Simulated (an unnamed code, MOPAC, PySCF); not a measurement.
Dimer: CH4 (SMILES C) (first 5 atoms) with C2H4 (SMILES C=C); geometry from B3LYP-D3(BJ)/def2-TZVP, rigid monomers moved along the line of their centres of mass till H2···C6 is 4.14 Å.
(charge 0, multiplicity 1):
| atom | x (Å) | y (Å) | z (Å) |
|---|---|---|---|
| C | 0.0112 | -0.0139 | -0.4492 |
| H | 0.5747 | 0.1408 | 0.4694 |
| H | 0.5880 | 0.3476 | -1.2996 |
| H | -0.1927 | -1.0766 | -0.5752 |
| H | -0.9306 | 0.5309 | -0.3922 |
| C | -0.5269 | 0.0265 | 4.4543 |
| C | 0.4988 | 0.0118 | 5.2923 |
| H | -0.9172 | -0.8830 | 4.0143 |
| H | -1.0176 | 0.9494 | 4.1699 |
| H | 0.8897 | 0.9222 | 5.7305 |
| H | 0.9902 | -0.9114 | 5.5751 |

Interaction energies are E(AB) − E(A) − E(B) at the monomers' geometry in the complex; basis-set methods are counterpoise corrected. Rows marked so take none.

Correlated levels freeze the cores. CBS: X⁻³ extrapolation of the correlation energy, Hartree–Fock from the larger set. Rows in 6-311+G**, 6-31G*, STO-3G carry no dispersion term and start afresh at each structure (6-31G* with six Cartesian d functions). MP2/6-31G* freezes PySCF's default core. The state reached by PM3, PM7 isn't checked; PM7 holds dispersion and hydrogen-bond terms.

Run with the unnamed code (Gaussian basis) for Hartree–Fock, density functionals and correlated methods; MOPAC for PM3, PM7 (differences of heats of formation); PySCF for 6-311+G** rows, 6-31G* rows, STO-3G rows, the dispersion terms. Each number belongs to the level named beside it.

Other levels give for the interaction energy: PBE/def2-TZVPPD -5.0; B3LYP/def2-TZVPPD 1.7; B3LYP-D3(BJ)/def2-TZVPPD -7.1; wB97M-V/def2-TZVPPD -8.6; MP2/CBS(aug-cc-pVDZ, aug-cc-pVTZ) + ΔCCSD(T)/aug-cc-pVDZ -8.7 meV.

Common cheap choices:

```
level                              interaction energy (meV)  less -8.7 (MP2/CBS(aug-cc-pVDZ, aug-cc-pVTZ) + ΔCCSD(T)/aug-cc-pVDZ)
---------------------------------  ------------------------  --------------------------------------------------------------------
PM3                                                    -1.1                                                                   7.6
PM7                                                   -13.2                                                                  -4.5
HF/STO-3G (no counterpoise)                            -0.4                                                                   8.3
BP86/6-31G* (no counterpoise)                           0.9                                                                   9.6
B3LYP/6-31G*                                            0.7                                                                   9.4
B3LYP/6-311+G** (no counterpoise)                       1.4                                                                  10.1
MP2/6-31G*                                             -4.1                                                                   4.6
MP2/6-31G* (no counterpoise)                           -6.6                                                                   2.0
```

The unnamed code is a first-principles code.
